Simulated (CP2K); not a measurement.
**C2H2F4 (norflurane) at SVWN5/cc-pVDZ**

What is the vertical ionisation energy of C2H2F4 (norflurane) at SVWN5/cc-pVDZ? 

Program for the calculation: CP2K 2026.2.

2 further runs of the same task are left out: 1 that didn't finish, 1 set aside as unsound or not needed.

## 1. Starting point

The species is C2H2F4 (8 atoms), meant as a singlet with charge 0. As SMILES, `FCC(F)(F)F`. The coordinates come from a PBE0-D4/def2-TZVP relaxation.

Bond lengths: F1–C2 1.364 Å, C2–C3 1.514 Å, C3–F4 1.332 Å, C3–F5 1.339 Å, C3–F6 1.332 Å, C2–H7 1.092 Å, C2–H8 1.092 Å. Some angles: F1–C2–C3 109.8°, C2–C3–F4 111.9°, C2–C3–F5 108.9°, C2–C3–F6 111.9°, F4–C3–F5 108.1°, F4–C3–F6 107.9°, F5–C3–F6 108.1°, F1–C2–H7 109.7°, F1–C2–H8 109.7°, C3–C2–H7 108.6°.

## 2. A single-point energy at SVWN5/cc-pVDZ

The input, molecule.xyz:

```xyz
8

F     -0.224600    -1.506500     0.915200
C     -0.211200    -0.737800    -0.211700
C      0.211200     0.674300     0.135500
F      1.434400     0.711300     0.662400
F      0.217100     1.411800    -0.982100
F     -0.624600     1.243600     1.002900
H      0.502000    -1.148600    -0.930100
H     -1.212300    -0.705100    -0.647900
```

The input, molecule.inp:

```
&global
  project molecule
  run_type ENERGY
  print_level MEDIUM
&end

&force_eval
  method Quickstep
  &dft
    basis_set_file_name ./cc_pvdz.basis
    potential_file_name POTENTIAL
    &qs
      method GAPW
      eps_default 1.0E-10
    &end
    &mgrid
      cutoff 280
      rel_cutoff 50
      ngrids 4
    &end
    &poisson
      periodic NONE
      poisson_solver MULTIPOLE
    &end
    &scf
      scf_guess ATOMIC
      eps_scf 1.0E-07
      max_scf 40
      &ot
        minimizer CG
        preconditioner FULL_SINGLE_INVERSE
      &end
      &outer_scf
        eps_scf 1.0E-07
        max_scf 10
      &end
    &end
    &xc
      &xc_functional
        &lda_x
        &end
        &lda_c_vwn
        &end
      &end
    &end
    &print
      &moments
        periodic F
        reference COM
        max_moment 1
      &end
      &mo_cubes
        nlumo 3
        nhomo -1
        write_cube F
      &end
      &lowdin ON
      &end
      &hirshfeld OFF
      &end
      &mo_molden ON
        ndigits 8
        nlumo 3
      &end
    &end
  &end
  &subsys
    &cell
      abc 9.6 9.9 9
      periodic NONE
    &end
    &topology
      coord_file_name molecule.xyz
      coord_file_format XYZ
      &center_coordinates
      &end
    &end
    &kind F
      basis_set cc-pVDZ
      potential ALL
      lebedev_grid 194
      radial_grid 100
    &end
    &kind C
      basis_set cc-pVDZ
      potential ALL
      lebedev_grid 194
      radial_grid 100
    &end
    &kind H
      basis_set cc-pVDZ
      potential ALL
      lebedev_grid 194
      radial_grid 100
    &end
  &end
&end
```

Command:

```console
$ OMP_NUM_THREADS=1 cp2k.psmp -i molecule.inp > molecule.out 2>&1
```

Log:

```text
CP2K| version string:                                       CP2K version 2026.2
[...]
 GLOBAL| Method name                                                        CP2K
[...]
 GLOBAL| Run type                                                         ENERGY
[...]
 DFT| Spin restricted Kohn-Sham (RKS) calculation                            RKS
 DFT| Multiplicity                                                             1
[...]
 DFT| Charge                                                                   0
[...]
 FUNCTIONAL| LDA_X:
[...]
 FUNCTIONAL| LDA_C_VWN:
[...]
 QS| Method:                                                                GAPW
[...]
 QS| Density cutoff [a.u.]:                                                140.0
[...]
 QS| Relative density cutoff [a.u.]:                                        25.0
[...]
                             - Atoms:                                          8
[...]
                             - Spherical basis functions:                     94
[...]
 Number of electrons:                                                         50
[...]
     1 OT CG       0.80E-01    0.5     0.49239480      -451.8098204407 -4.52E+02
[...]
    15 OT CG       0.75E-02    0.5     0.00000009      -473.5755443639 -8.53E-13
  *** SCF run converged in    15 steps ***
[...]
  Overlap energy of the core charge distribution:               0.00000179480325
  Self energy of the core charge distribution:               -479.29999989503398
  Core Hamiltonian energy:                                    -32.50212858629867
  Hartree energy:                                             103.79174970035643
  Exchange-correlation energy:                                -17.97923333228612
[...]
                     Mulliken Population Analysis
 #  Atom  Element  Kind  Atomic population                           Net charge
       1     F        1          9.170111                             -0.170111
       2     C        2          5.917227                              0.082773
       3     C        2          5.756262                              0.243738
       4     F        1          9.099439                             -0.099439
       5     F        1          9.110581                             -0.110581
       6     F        1          9.099429                             -0.099429
       7     H        3          0.923519                              0.076481
       8     H        3          0.923432                              0.076568
 # Total charge                             50.000000                 -0.000000
[...]
  Dipole moment [Debye]
    X= -0.4305359E+00 Y= -0.7193971E+00 Z= -0.1483369E+01  Total=      1.7039004
[...]
 HOMO - LUMO gap [eV] :    8.863010
 ENERGY| Total FORCE_EVAL ( QS ) energy [hartree]           -473.575544363878464
[...]
```

Run time: 74 s. Hardware: 1 thread of Arm Neoverse V1, shared host; peak memory 0.47 GiB.

## 3. The doublet cation

The input, qs.inp:

```
&FORCE_EVAL
    METHOD Quickstep
    &DFT
        BASIS_SET_FILE_NAME ./cc_pvdz.basis
        POTENTIAL_FILE_NAME POTENTIAL
        CHARGE 1
        MULTIPLICITY 2
        UKS T
        &QS
            METHOD GAPW
            EPS_DEFAULT 1.0E-10
        &END
        ! real-space grids
        &MGRID
            CUTOFF 280
            REL_CUTOFF 50
            NGRIDS 4
        &END
        ! isolated system
        &POISSON
            PERIODIC NONE
            POISSON_SOLVER MULTIPOLE
        &END
        &SCF
            SCF_GUESS ATOMIC
            EPS_SCF 1.0E-06
            MAX_SCF 40
            &OT ON
                MINIMIZER DIIS
                PRECONDITIONER FULL_ALL
            &END
            &OUTER_SCF
                EPS_SCF 1.0E-06
                MAX_SCF 8
            &END
        &END
        &XC
            &XC_FUNCTIONAL
                &LDA_X
                &END
                &LDA_C_VWN
                &END
            &END
        &END
        ! extra output
        &PRINT
            &MOMENTS
                PERIODIC F
                REFERENCE COM
                MAX_MOMENT 1
            &END
            &MO_CUBES
                NLUMO 5
                NHOMO -1
                WRITE_CUBE F
            &END
            &LOWDIN ON
            &END
            &HIRSHFELD OFF
            &END
        &END
    &END
    &SUBSYS
        ! box in angstrom
        &CELL
            ABC [angstrom] 9.6 9.9 9
            PERIODIC NONE
        &END
        &COORD
            F      4.464350     3.490850     5.404800
            C      4.477750     4.259550     4.277900
            C      4.900150     5.671650     4.625100
            F      6.123350     5.708650     5.152000
            F      4.906050     6.409150     3.507500
            F      4.064350     6.240950     5.492500
            H      5.190950     3.848750     3.559500
            H      3.476650     4.292250     3.841700
        &END
        &KIND F
            BASIS_SET cc-pVDZ
            POTENTIAL ALL
            LEBEDEV_GRID 194
            RADIAL_GRID 100
        &END
        &KIND C
            BASIS_SET cc-pVDZ
            POTENTIAL ALL
            LEBEDEV_GRID 194
            RADIAL_GRID 100
        &END
        &KIND H
            BASIS_SET cc-pVDZ
            POTENTIAL ALL
            LEBEDEV_GRID 194
            RADIAL_GRID 100
        &END
    &END
&END
&GLOBAL
    PROJECT_NAME qs
    RUN_TYPE ENERGY
    PRINT_LEVEL MEDIUM
&END
```

Command:

```console
$ OMP_NUM_THREADS=1 cp2k.psmp -i qs.inp > qs.out 2>&1
```

Log (excerpt; [...] marks lines left out):

```text
CP2K| version string:                                       CP2K version 2026.2
[...]
 GLOBAL| Method name                                                        CP2K
[...]
 GLOBAL| Run type                                                         ENERGY
[...]
 DFT| Spin unrestricted (spin-polarized) Kohn-Sham calculation               UKS
 DFT| Multiplicity                                                             2
[...]
 DFT| Charge                                                                   1
[...]
 FUNCTIONAL| LDA_X:
[...]
 FUNCTIONAL| LDA_C_VWN:
[...]
 QS| Method:                                                                GAPW
[...]
 QS| Density cutoff [a.u.]:                                                140.0
[...]
 QS| Relative density cutoff [a.u.]:                                        25.0
[...]
                             - Atoms:                                          8
[...]
                             - Spherical basis functions:                     94
[...]
 Number of electrons:                                                         25
[...]
     1 OT DIIS     0.15E+00    0.7     0.24057431      -445.7129210141 -4.46E+02
[...]
    22 OT DIIS     0.15E+00    0.8     0.00000083      -473.1269013410 -2.63E-09
  *** SCF run converged in    22 steps ***
[...]
  Overlap energy of the core charge distribution:               0.00000179480325
  Self energy of the core charge distribution:               -479.29999989503398
  Core Hamiltonian energy:                                    -33.22783398570271
  Hartree energy:                                             104.68166949438903
  Exchange-correlation energy:                                -17.56266982236685
[...]
                     Mulliken Population Analysis
 #  Atom  Element  Kind  Atomic population (alpha,beta) Net charge  Spin moment
       1     F        1         4.616431     4.323403     0.060166     0.293028
       2     C        2         3.026231     2.861099     0.112670     0.165132
       3     C        2         2.902113     2.792726     0.305161     0.109388
       4     F        1         4.545289     4.418765     0.035946     0.126525
       5     F        1         4.547763     4.427895     0.024342     0.119869
[...]
  Dipole moment [Debye]
    X= -0.1060749E+01 Y= -0.2690848E+01 Z= -0.2213666E+01  Total=      3.6422756
[...]
 HOMO - LUMO gap [eV] :    0.111712
 ENERGY| Total FORCE_EVAL ( QS ) energy [hartree]           -473.126901341035307
[...]
```

Run time: 56 s. Hardware: 1 thread of Arm Neoverse V1, shared host; peak memory 0.51 GiB.

## 4. What came out

At SVWN5/cc-pVDZ:

| quantity | value |
| --- | --- |
| singlet C2H2F4: total energy | -473.57554 Eh |
| singlet C2H2F4: dipole moment | 1.70 D |
| singlet C2H2F4: HOMO energy | -8.26 eV |
| singlet C2H2F4: LUMO energy | 0.60 eV |
| singlet C2H2F4: HOMO–LUMO gap | 8.86 eV |
| doublet cation: total energy | -473.12690 Eh |
| doublet cation: HOMO energy (highest over α and β) | -16.20 eV |
| doublet cation: LUMO energy (lowest over α and β) | -16.09 eV |
| doublet cation: ⟨S²⟩ | 0.751 |
| vertical ionisation energy (to the doublet cation) | 12.208 eV |

The vertical ionisation energy comes to 12.21 eV (1178 kJ/mol). −ε(HOMO) before ionisation, 8.26 eV, is 3.95 eV below this ionisation energy.
